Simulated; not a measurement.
System: rock-salt BaTe. Method: PBE (PAW).

A relaxed, unreconstructed slab of the (110) face has 16 atoms, two equal faces of 35.276 Å² each and an energy of -103462.9161 eV. A bulk cell of 4 atoms with the same orientation and in-plane k mesh has -25866.2768 eV. Energies are extrapolated to zero smearing.

Numerical settings: plane-wave cutoff 500 eV, 4×6×1 k mesh (along the axes of the cell as run), gaussian smearing 0.02 eV, scalar-relativistic PAW data made under PBE.

Worked out: γ = (E_slab − N E_bulk per atom)/2A = [-103462.9161 − 16 × (-25866.2768/4)]/(2 × 35.276) = 0.0311 eV/Å². With 16.022 J/m² per eV/Å² this is 0.50 J/m², or 1.10 eV per surface cell and face.
